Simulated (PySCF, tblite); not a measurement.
# C₃H₄N₂S: diradical character

Wanted: diradical character for C₃H₄N₂S (`SC1=CN[C]N1`).

Programs: tblite 0.8.0 and PySCF 2.14.0, with routines of our own; each step states its level. All values are computed. Atoms count from 0.

## 1. The starting structure

10 atoms, charge 0, high-spin multiplicity 3; geometry from: distance geometry.

## 2. Relaxing the molecule with GFN2-xTB, multiplicity 3

Job settings and geometry (Å):

```
{"job": {"kind": "relax", "method": "GFN2-xTB"}, "charge": 0, "multiplicity": 3}
C     -1.534200    -0.925100    -0.135000
N     -1.638900     0.481300     0.270300
C     -0.290900     0.972200     0.157100
C      0.557700    -0.041000     0.079200
S      2.354800     0.025900    -0.074700
N     -0.147200    -1.289300     0.133200
H     -2.492100     1.003700     0.570500
H     -0.066400     2.030100     0.143300
H      2.998500    -0.025400     1.161900
H      0.258800    -2.232500     0.322900
```

Command:

```bash
OMP_NUM_THREADS=1 python exch_run.py task.json out
```

One launch serves the whole session: the jobs run in the order shown.

What it wrote:

```text
step      E/eV     max force
  0    -471.16917    5.036
  1    -471.58205    1.948
  2    -471.73186    1.285
  3    -471.88817    1.771
  4    -471.99309    1.533
  5    -472.10082    1.099
  6    -472.14836    0.796
  7    -472.21075    0.518
  8    -472.23506    0.516
  9    -472.26794    0.559
 10    -472.30490    0.726
 11    -472.33248    0.712
 12    -472.37480    0.657
 13    -472.42410    0.779
 14    -472.47954    0.891
 15    -472.52926    0.753
 16    -472.57146    0.539
 17    -472.59555    0.491
 18    -472.61623    0.464
 19    -472.63571    0.475
 20    -472.65146    0.319
 21    -472.66405    0.384
 22    -472.67763    0.398
 23    -472.69167    0.404
 24    -472.70601    0.457
 25    -472.72108    0.425
 26    -472.73487    0.384
 27    -472.74760    0.292
 28    -472.75913    0.353
 29    -472.76989    0.412
 30    -472.78144    0.308
 31    -472.79270    0.328
 32    -472.79874    0.265
 33    -472.80314    0.296
 34    -472.80804    0.222
 35    -472.81230    0.244
 36    -472.81443    0.165
 37    -472.81563    0.139
 38    -472.81632    0.070
 39    -472.81668    0.061
 40    -472.81690    0.050
 41    -472.81711    0.057
 42    -472.81735    0.070
 43    -472.81759    0.061
 44    -472.81773    0.034
 45    -472.81780    0.024
 46    -472.81787    0.025
 47    -472.81796    0.036
 48    -472.81805    0.031
 49    -472.81812    0.023
 50    -472.81819    0.022
 51    -472.81824    0.021
 52    -472.81828    0.016
```

The steps of the relaxation: (not every step is listed)

| step | energy from step 0 (eV) | largest force (eV/Å) |
| --- | --- | --- |
| 0 | 0.0000 | 5.0359 |
| 1 | -0.4129 | 1.9481 |
| 2 | -0.5627 | 1.2855 |
| 3 | -0.7190 | 1.7708 |
| 4 | -0.8239 | 1.5332 |
| 5 | -0.9316 | 1.0989 |
| 6 | -0.9792 | 0.7965 |
| 7 | -1.0416 | 0.5176 |
| 8 | -1.0659 | 0.5160 |
| 11 | -1.1633 | 0.7121 |
| 14 | -1.3104 | 0.8908 |
| 17 | -1.4264 | 0.4912 |
| 20 | -1.4823 | 0.3194 |
| 23 | -1.5225 | 0.4042 |
| 26 | -1.5657 | 0.3845 |
| 29 | -1.6007 | 0.4119 |
| 32 | -1.6296 | 0.2654 |
| 35 | -1.6431 | 0.2443 |
| 38 | -1.6472 | 0.0704 |
| 41 | -1.6479 | 0.0568 |
| 44 | -1.6486 | 0.0336 |
| 47 | -1.6488 | 0.0359 |
| 48 | -1.6489 | 0.0307 |
| 49 | -1.6490 | 0.0230 |
| 50 | -1.6490 | 0.0222 |
| 51 | -1.6491 | 0.0205 |
| 52 | -1.6491 | 0.0164 |

Close pairs (by a distance rule), those that changed most:

| bond | before (Å) | after (Å) | change (Å) |
| --- | --- | --- | --- |
| C0–N1 | 1.467 | 1.353 | -0.115 |
| C0–N5 | 1.459 | 1.344 | -0.114 |
| C2–C3 | 1.324 | 1.437 | +0.113 |
| C3–S4 | 1.805 | 1.917 | +0.112 |
| N1–C2 | 1.439 | 1.359 | -0.081 |
| S4–H8 | 1.395 | 1.332 | -0.063 |
| N5–H9 | 1.044 | 1.006 | -0.038 |
| N1–H6 | 1.044 | 1.008 | -0.037 |

The next job starts from the end point, and lists it.

## 3. Geometry optimisation at PBE0-D3(BJ)/def2-SVP, multiplicity 3

Job settings and geometry (Å):

```
{"job": {"kind": "geom", "xc": "PBE0", "basis": "def2-SVP", "d3": "d3bj", "grid": 1, "mult": 3}, "charge": 0, "multiplicity": 3}
C     -1.257926    -0.921432    -0.054504
N     -1.498239     0.407009     0.032173
C     -0.412826     1.078187     0.498015
C      0.602324     0.101344     0.782858
S      2.231625     0.323456    -0.202086
N     -0.061096    -1.110575     0.528089
H     -2.341829     0.839651    -0.309272
H     -0.318646     2.143098     0.481080
H      2.681803    -0.844508     0.253977
H      0.392675    -2.007020     0.573314
```

What it wrote:

```text
step   0  E = -623.56495679  max force = 0.036216
step   1  E = -623.56745626  max force = 0.026713
step   2  E = -623.57051938  max force = 0.009612
step   3  E = -623.57167962  max force = 0.006421
step   4  E = -623.57194145  max force = 0.006155
step   5  E = -623.57213339  max force = 0.001086
step   6  E = -623.57218577  max force = 0.000732
step   7  E = -623.57225931  max force = 0.001317
step   8  E = -623.57229093  max force = 0.001199
step   9  E = -623.57229961  max force = 0.000557
step  10  E = -623.57230183  max force = 0.000207
optimisation converged
```

Wall time 2 min (1 thread of Arm Neoverse N1, shared host); peak memory 0.44 GiB.

The steps of the relaxation:

| step | energy from step 0 (eV) | largest force component (eV/Å) |
| --- | --- | --- |
| 0 | 0.0000 | 1.8623 |
| 1 | -0.0680 | 1.3736 |
| 2 | -0.1514 | 0.4943 |
| 3 | -0.1829 | 0.3302 |
| 4 | -0.1901 | 0.3165 |
| 5 | -0.1953 | 0.0558 |
| 6 | -0.1967 | 0.0376 |
| 7 | -0.1987 | 0.0677 |
| 8 | -0.1996 | 0.0617 |
| 9 | -0.1998 | 0.0286 |
| 10 | -0.1999 | 0.0106 |

Close pairs (by a distance rule), those that changed most:

| bond | before (Å) | after (Å) | change (Å) |
| --- | --- | --- | --- |
| C3–S4 | 1.917 | 1.813 | -0.104 |
| C2–C3 | 1.437 | 1.493 | +0.056 |
| N1–C2 | 1.359 | 1.385 | +0.026 |
| S4–H8 | 1.332 | 1.353 | +0.021 |
| C2–H7 | 1.069 | 1.087 | +0.018 |
| C0–N5 | 1.344 | 1.360 | +0.015 |
| C3–N5 | 1.405 | 1.417 | +0.012 |
| C0–N1 | 1.353 | 1.360 | +0.007 |

The final coordinates are the input of the step that follows.

| at the end point | value |
| --- | --- |
| point group (found at 0.08 Å tolerance) | C1 |
| dipole moment (D) | n/a |
| ⟨S²⟩ | 2.015 |

## 4. Optimising the geometry at PBE0-D3(BJ)/def2-SVP, multiplicity 1 (broken symmetry allowed)

Job settings and geometry (Å):

```
{"job": {"kind": "geom", "xc": "PBE0", "basis": "def2-SVP", "d3": "d3bj", "grid": 1, "mult": 1, "from_first": true, "bs": true}, "charge": 0, "multiplicity": 1}
C     -1.223348    -0.941199    -0.072229
N     -1.393760     0.407824    -0.079130
C     -0.417166     1.113077     0.603414
C      0.634115     0.094604     0.899149
S      2.188095     0.367020     0.006408
N     -0.074731    -1.103986     0.637471
H     -2.203765     0.829991    -0.512741
H     -0.304543     2.193255     0.547996
H      2.486979    -0.931076    -0.229096
H      0.325988    -2.020301     0.782401
```

What it wrote:

```text
step   0  E = -623.62495174  max force = 0.068042
step   1  E = -623.64882017  max force = 0.040417
step   2  E = -623.66734022  max force = 0.034850
step   3  E = -623.68217434  max force = 0.028994
step   4  E = -623.68249745  max force = 0.041250
step   5  E = -623.68913580  max force = 0.013384
step   6  E = -623.69062282  max force = 0.013590
step   7  E = -623.69221064  max force = 0.008454
step   8  E = -623.69314229  max force = 0.006599
step   9  E = -623.69349054  max force = 0.004424
step  10  E = -623.69362513  max force = 0.001151
step  11  E = -623.69368712  max force = 0.000496
step  12  E = -623.69369681  max force = 0.000367
optimisation converged
```

Run time: 2.3 min. Hardware: 1 thread of Arm Neoverse N1, shared host; peak memory 0.44 GiB.

The steps of the relaxation:

| step | energy from step 0 (eV) | largest force component (eV/Å) |
| --- | --- | --- |
| 0 | 0.0000 | 3.4989 |
| 1 | -0.6495 | 2.0783 |
| 2 | -1.1534 | 1.7921 |
| 3 | -1.5571 | 1.4909 |
| 4 | -1.5659 | 2.1212 |
| 5 | -1.7465 | 0.6882 |
| 6 | -1.7870 | 0.6988 |
| 7 | -1.8302 | 0.4347 |
| 8 | -1.8556 | 0.3393 |
| 9 | -1.8650 | 0.2275 |
| 10 | -1.8687 | 0.0592 |
| 11 | -1.8704 | 0.0255 |
| 12 | -1.8706 | 0.0189 |

Close pairs (by a distance rule), those that changed most:

| bond | before (Å) | after (Å) | change (Å) |
| --- | --- | --- | --- |
| C2–C3 | 1.493 | 1.363 | -0.130 |
| C3–S4 | 1.813 | 1.749 | -0.064 |
| C3–N5 | 1.417 | 1.389 | -0.028 |
| N1–C2 | 1.385 | 1.376 | -0.009 |
| C0–N5 | 1.360 | 1.354 | -0.006 |
| C0–N1 | 1.360 | 1.364 | +0.005 |
| S4–H8 | 1.353 | 1.355 | +0.002 |
| N5–H9 | 1.011 | 1.012 | +0.001 |

The end geometry:

```
C    -1.4885   -0.9383    0.2742
N    -1.5095    0.4258    0.2530
C    -0.2685    1.0105    0.1503
C     0.6199   -0.0220    0.1036
S     2.3548   -0.0102   -0.1168
N    -0.1587   -1.1705    0.1747
H    -2.3769    0.9426    0.3041
H    -0.0921    2.0823    0.1197
H     2.7019   -0.2089    1.1779
H     0.2354   -2.1020    0.1428
```

| at the end point | value |
| --- | --- |
| point group (found at 0.08 Å tolerance) | C1 |
| dipole moment (D) | n/a |
| ⟨S²⟩ | 0.000 |

## 5. Diradical character: CASSCF and SC-NEVPT2/def2-SVP (2,2), geometry of multiplicity 3

The job, as its differences from that of step 4:

```diff
@@ -1,2 +1,2 @@
-{"job": {"kind": "geom", "xc": "PBE0", "basis": "def2-SVP", "d3": "d3bj", "grid": 1, "mult": 1, "from_first": true, "bs": true}, "charge": 0, "multiplicity": 1}
+{"job": {"kind": "cas", "basis": "def2-SVP", "active": "magnetic"}, "charge": 0, "high_spin_multiplicity": 3}
 C     -1.223348    -0.941199    -0.072229
```

With the program's defaults for keys left out, this is: CASSCF and SC-NEVPT2/def2-SVP spin states, gas phase.

What it wrote:

```text
start orbitals: natural orbitals of the high-spin HF determinant (converged)
active space: 2 electrons in 2 orbitals, 25 closed; orbitals optimised for multiplicities 3 1
macro   0  E = -621.9334317745  dE =  0.000e+00  |g| = 1.098e-01
macro   1  E = -621.9363629409  dE = -2.931e-03  |g| = 3.951e-02
macro   2  E = -621.9369487677  dE = -5.858e-04  |g| = 1.701e-02
macro   3  E = -621.9370142562  dE = -6.549e-05  |g| = 7.882e-03
macro   4  E = -621.9370358160  dE = -2.156e-05  |g| = 3.229e-03
macro   5  E = -621.9370379014  dE = -2.085e-06  |g| = 1.358e-03
macro   6  E = -621.9370383336  dE = -4.321e-07  |g| = 5.864e-04
macro   7  E = -621.9370384072  dE = -7.358e-08  |g| = 2.382e-04
CASSCF converged, mean energy = -621.9370384072
2S+1 = 3  root 0  E(CAS) = -621.90792212  E(NEVPT2) = -622.70606681  occupations 1.000 1.000
2S+1 = 1  root 0  E(CAS) = -621.96615470  E(NEVPT2) = -622.77850204  occupations 1.755 0.245
2S+1 = 1  root 1  E(CAS) = -621.66910392  E(NEVPT2) = -622.64563515  occupations 1.549 0.451
2S+1 = 1  root 2  E(CAS) = -621.57949873  E(NEVPT2) = -622.58802582  occupations 1.871 0.129
D(spin-spin) = -0.2214 cm-1, E/D = 0.090
D(spin-orbit) = 0.0171 cm-1, D(total) = -0.2223 cm-1, E/D = 0.116
```

Run time: 7.7 s. Hardware: 1 thread of Arm Neoverse N1, shared host; peak memory 0.44 GiB.

From this job:

| quantity | value |
| --- | --- |
| J (CASSCF) | -6390 cm⁻¹ |
| J (NEVPT2) | -7949 cm⁻¹ |
| low less high spin (NEVPT2) | -45.5 kcal/mol |
| diradical index y0 | 0.24 |
| zero-field D | -0.222 cm⁻¹ |

Mulliken spin populations of the high-spin state:

| atom | value (e) |
| --- | --- |
| C0 | 0.07 |
| N1 | 0.06 |
| C2 | 0.85 |
| C3 | 0.86 |
| S4 | 0.11 |
| N5 | 0.03 |
| H6 | 0.00 |
| H7 | 0.01 |
| H8 | 0.01 |
| H9 | 0.00 |

## 6. Diradical character: CASSCF and SC-NEVPT2/def2-SVP (4,4), geometry of multiplicity 3

The job, as its differences from that of step 5:

```diff
@@ -1,2 +1,2 @@
-{"job": {"kind": "cas", "basis": "def2-SVP", "active": "magnetic"}, "charge": 0, "high_spin_multiplicity": 3}
+{"job": {"kind": "cas", "basis": "def2-SVP", "active": "natural", "max": 8, "thr": 0.006, "orbitals": "average"}, "charge": 0, "high_spin_multiplicity": 3}
 C     -1.223348    -0.941199    -0.072229
```

Level: CASSCF and SC-NEVPT2/def2-SVP spin states, gas phase.

What it wrote:

```text
start orbitals: natural orbitals of the high-spin HF determinant (converged)
active space: 4 electrons in 4 orbitals, 24 closed; orbitals optimised for multiplicities 3 1
macro   0  E = -621.9398243817  dE =  0.000e+00  |g| = 1.092e-01
macro   1  E = -621.9448300216  dE = -5.006e-03  |g| = 4.266e-02
macro   2  E = -621.9461853825  dE = -1.355e-03  |g| = 9.150e-02
macro   3  E = -621.9489218298  dE = -2.736e-03  |g| = 3.115e-02
macro   4  E = -621.9496234466  dE = -7.016e-04  |g| = 1.733e-02
macro   5  E = -621.9499675745  dE = -3.441e-04  |g| = 9.427e-03
macro   6  E = -621.9500201057  dE = -5.253e-05  |g| = 6.002e-03
macro   7  E = -621.9500422552  dE = -2.215e-05  |g| = 2.759e-03
macro   8  E = -621.9500473215  dE = -5.066e-06  |g| = 1.713e-03
macro   9  E = -621.9500512215  dE = -3.900e-06  |g| = 1.691e-03
macro  10  E = -621.9500536836  dE = -2.462e-06  |g| = 1.523e-03
macro  11  E = -621.9500549344  dE = -1.251e-06  |g| = 9.931e-04
macro  12  E = -621.9500554754  dE = -5.410e-07  |g| = 5.630e-04
macro  13  E = -621.9500556348  dE = -1.594e-07  |g| = 3.739e-04
macro  14  E = -621.9500556819  dE = -4.713e-08  |g| = 2.160e-04
CASSCF converged, mean energy = -621.9500556819
2S+1 = 3  root 0  E(CAS) = -621.92122605  E(NEVPT2) = -622.69751389  occupations 1.971 1.001 1.000 0.029
2S+1 = 3  root 1  E(CAS) = -621.70314159  E(NEVPT2) = -622.61528560  occupations 1.819 1.015 0.981 0.185
2S+1 = 1  root 0  E(CAS) = -621.97888531  E(NEVPT2) = -622.76913206  occupations 1.973 1.755 0.245 0.028
2S+1 = 1  root 1  E(CAS) = -621.72237268  E(NEVPT2) = -622.63927351  occupations 1.871 1.176 0.863 0.090
2S+1 = 1  root 2  E(CAS) = -621.67054915  E(NEVPT2) = -622.60147468  occupations 1.839 1.529 0.530 0.103
D(spin-spin) = -0.2214 cm-1, E/D = 0.089
D(spin-orbit) = -0.0023 cm-1, D(total) = -0.2196 cm-1, E/D = 0.086
```

It took 5.1 s on 1 thread of Arm Neoverse N1, shared host; peak memory 0.44 GiB.

Key values:

| quantity | value |
| --- | --- |
| J (CASSCF) | -6327 cm⁻¹ |
| J (NEVPT2) | -7859 cm⁻¹ |
| low less high spin (NEVPT2) | -44.9 kcal/mol |
| diradical index y0 | 0.24 |
| zero-field D | -0.220 cm⁻¹ |

## 7. Diradical character: HF/def2-SVP, geometry of multiplicity 3

The job, as its differences from that of step 6:

```diff
@@ -1,2 +1,2 @@
-{"job": {"kind": "cas", "basis": "def2-SVP", "active": "natural", "max": 8, "thr": 0.006, "orbitals": "average"}, "charge": 0, "high_spin_multiplicity": 3}
+{"job": {"kind": "bs", "xc": "HF", "basis": "def2-SVP", "rks": true, "grid": 1}, "charge": 0, "high_spin_multiplicity": 3}
 C     -1.223348    -0.941199    -0.072229
```

Method: HF/def2-SVP high-spin, broken-symmetry and restricted single points, gas phase.

What it wrote:

```text
high-spin state, multiplicity 3
final grid: 88848 points
cycle   1  E = -621.7758888196  dE =  1.492e+00  |g| = 3.690e-01  |ddm| = 2.789e+00
cycle   2  E = -621.8810916867  dE = -1.052e-01  |g| = 1.826e-01  |ddm| = 7.694e-01
cycle   3  E = -621.9053644540  dE = -2.427e-02  |g| = 7.543e-02  |ddm| = 3.044e-01
cycle   4  E = -621.9148128664  dE = -9.448e-03  |g| = 3.139e-02  |ddm| = 2.137e-01
cycle   5  E = -621.9174860489  dE = -2.673e-03  |g| = 1.698e-02  |ddm| = 1.252e-01
cycle   6  E = -621.9183741915  dE = -8.881e-04  |g| = 8.163e-03  |ddm| = 8.260e-02
cycle   7  E = -621.9185784257  dE = -2.042e-04  |g| = 4.104e-03  |ddm| = 4.331e-02
cycle   8  E = -621.9186259195  dE = -4.749e-05  |g| = 1.987e-03  |ddm| = 2.175e-02
cycle   9  E = -621.9186363678  dE = -1.045e-05  |g| = 1.096e-03  |ddm| = 8.737e-03
cycle  10  E = -621.9186400488  dE = -3.681e-06  |g| = 6.328e-04  |ddm| = 5.498e-03
cycle  11  E = -621.9186416157  dE = -1.567e-06  |g| = 3.517e-04  |ddm| = 3.956e-03
cycle  12  E = -621.9186421538  dE = -5.381e-07  |g| = 2.441e-04  |ddm| = 1.938e-03
cycle  13  E = -621.9186424053  dE = -2.515e-07  |g| = 2.048e-04  |ddm| = 9.382e-04
cycle  14  E = -621.9186426957  dE = -2.905e-07  |g| = 1.614e-04  |ddm| = 1.308e-03
cycle  15  E = -621.9186429852  dE = -2.895e-07  |g| = 1.058e-04  |ddm| = 1.873e-03
cycle  16  E = -621.9186431086  dE = -1.234e-07  |g| = 6.235e-05  |ddm| = 1.420e-03
cycle  17  E = -621.9186431431  dE = -3.450e-08  |g| = 3.131e-05  |ddm| = 8.493e-04
cycle  18  E = -621.9186431485  dE = -5.337e-09  |g| = 1.497e-05  |ddm| = 3.260e-04
converged SCF energy = -621.9186431485

broken-symmetry state, M_S = 0, start: spins of the second site flipped
final grid: 41984 points
cycle   1  E = -621.9396373444  dE = -3.291e-02  |g| = 5.839e-02  |ddm| = 3.350e-01
cycle   2  E = -621.9475174074  dE = -7.880e-03  |g| = 3.191e-02  |ddm| = 1.560e-01
cycle   3  E = -621.9511483048  dE = -3.631e-03  |g| = 1.370e-02  |ddm| = 1.517e-01
cycle   4  E = -621.9517354154  dE = -5.871e-04  |g| = 6.928e-03  |ddm| = 6.287e-02
cycle   5  E = -621.9518820859  dE = -1.467e-04  |g| = 2.901e-03  |ddm| = 3.571e-02
cycle   6  E = -621.9519073857  dE = -2.530e-05  |g| = 1.638e-03  |ddm| = 1.130e-02
cycle   7  E = -621.9519167782  dE = -9.392e-06  |g| = 9.499e-04  |ddm| = 7.305e-03
cycle   8  E = -621.9519208375  dE = -4.059e-06  |g| = 6.383e-04  |ddm| = 4.980e-03
cycle   9  E = -621.9519226668  dE = -1.829e-06  |g| = 4.992e-04  |ddm| = 2.893e-03
cycle  10  E = -621.9519239598  dE = -1.293e-06  |g| = 3.965e-04  |ddm| = 2.491e-03
cycle  11  E = -621.9519256113  dE = -1.652e-06  |g| = 2.222e-04  |ddm| = 4.770e-03
cycle  12  E = -621.9519260726  dE = -4.613e-07  |g| = 1.216e-04  |ddm| = 2.714e-03
cycle  13  E = -621.9519261759  dE = -1.033e-07  |g| = 6.822e-05  |ddm| = 1.276e-03
cycle  14  E = -621.9519261991  dE = -2.324e-08  |g| = 3.757e-05  |ddm| = 5.775e-04
cycle  15  E = -621.9519262040  dE = -4.902e-09  |g| = 2.174e-05  |ddm| = 2.133e-04
converged SCF energy = -621.9519262040

<S^2> high spin = 2.0332, broken symmetry = 0.7206
E(HS) - E(BS) = 7304.79 cm-1
J_noodleman = -7304.79 cm-1
J_unprojected = -3652.39 cm-1
J_yamaguchi = -5565.13 cm-1

restricted closed-shell singlet
final grid: 41984 points
cycle   1  E = -621.9169902411  dE = -2.266e-02  |g| = 2.152e-01  |ddm| = 5.762e-01
cycle   2  E = -621.9222836859  dE = -5.293e-03  |g| = 1.749e-01  |ddm| = 4.143e-01
cycle   3  E = -621.9304525457  dE = -8.169e-03  |g| = 2.205e-02  |ddm| = 1.927e-01
cycle   4  E = -621.9308909064  dE = -4.384e-04  |g| = 1.160e-02  |ddm| = 6.824e-02
cycle   5  E = -621.9310030841  dE = -1.122e-04  |g| = 4.936e-03  |ddm| = 3.509e-02
cycle   6  E = -621.9310345720  dE = -3.149e-05  |g| = 1.467e-03  |ddm| = 2.371e-02
cycle   7  E = -621.9310368594  dE = -2.287e-06  |g| = 6.707e-04  |ddm| = 5.710e-03
cycle   8  E = -621.9310373738  dE = -5.144e-07  |g| = 3.207e-04  |ddm| = 2.830e-03
cycle   9  E = -621.9310374883  dE = -1.144e-07  |g| = 1.284e-04  |ddm| = 1.418e-03
cycle  10  E = -621.9310375077  dE = -1.948e-08  |g| = 5.828e-05  |ddm| = 5.582e-04
cycle  11  E = -621.9310375116  dE = -3.880e-09  |g| = 1.304e-05  |ddm| = 2.992e-04
converged SCF energy = -621.9310375116
```

Run time: 4.7 s. Hardware: 1 thread of Arm Neoverse N1, shared host; peak memory 0.44 GiB.

In short:

| quantity | value |
| --- | --- |
| J (Yamaguchi) | -5565 cm⁻¹ |
| low less high spin, projected | -32.4 kcal/mol |
| closed shell less high spin (no spin gap: the broken-symmetry state lies far lower) | -7.8 kcal/mol |

(Part 1 of 4 ends here.)
